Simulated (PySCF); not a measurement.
## Broadened absorption spectrum of maleonitrile

Maleonitrile, C4H2N2.
Geometry (GFN2-xTB, Å), atoms numbered from 1 in this order:
```
atom  x, y, z in Å
N1     1.9904    1.6068    0.4150
C2     1.4009    0.6488    0.1961
C3     0.7052   -0.5461   -0.0762
C4    -0.6319   -0.6168   -0.1330
C5    -1.4690    0.4975    0.0755
N6    -2.1712    1.3879    0.2405
H7     1.3228   -1.4194   -0.2409
H8    -1.1381   -1.5493   -0.3461
```

Level of theory: TDDFT wB97X-D/def2-SVPD, vertical, gas phase, core orbitals frozen in the response in PySCF 2.14.0, density-fitted response routines.

Computed states:

```
state  E (eV)       f
   S1    5.57   0.362
   S2    5.88  0.0000
   S3    5.89  0.0001
   S4    7.00  0.0000
   S5    7.05   0.038
   S6    7.10   0.018
   S7    7.24  0.0000
   S8    7.70  0.0000
```

Broadening: Gaussians 0.5 eV wide at half height, area fixed by f = 4.319×10⁻⁹ ∫ε dν̃. The width is an assumption, not a result. The curve ends short of the highest state used, and states not computed would add to its high-energy end.

Q: Give the broadened spectrum and its maxima.

A: 
```tsv
E (eV)	ε (L mol⁻¹ cm⁻¹)
4.82	38
4.90	132
4.98	406
5.06	1078
5.14	2487
5.21	4599
5.29	8128
5.37	12463
5.45	16581
5.53	19142
5.61	19174
5.68	17092
5.76	13122
5.84	8742
5.92	5055
6.00	2537
6.08	1106
6.16	419
6.23	161
6.31	52
6.39	31
6.47	62
6.55	158
6.63	365
6.71	735
6.78	1208
6.86	1868
6.94	2510
7.02	2930
7.10	2972
```

Maxima: 223 nm (5.57 eV), ε about 20000, made up of S1 (100%); 175 nm (7.07 eV), ε about 3000, made up of S5 (68%) and S6 (32%) (ε in L mol⁻¹ cm⁻¹; maxima over ε = 5, shares over 10%).

Q: On this curve, what absorbance would a 10⁻⁴ mol/L sample give at 193 nm over a 1 cm path?

A: 193 nm is 6.424 eV, where ε is about 38 L mol⁻¹ cm⁻¹, so A = ε c l ≈ 0.0038 (Beer–Lambert, with the gas-phase spectrum and the assumed width).

Q: What would ε be at 5.57 eV, the highest of these maxima, with half the width (0.25 eV)?

A: About 39000 L mol⁻¹ cm⁻¹ against 19500, a factor of about 2.00; a lone state at its own centre would give exactly 2.

Q: Coming from long wavelengths, where does ε first pass 100 L mol⁻¹ cm⁻¹?

A: At about 254 nm (4.88 eV), 0.69 eV below S1.

The TDDFT wB97X-D/def2-SVPD run behind this (8 atoms in its input) took 15 s of wall time on one thread (processor not recorded).
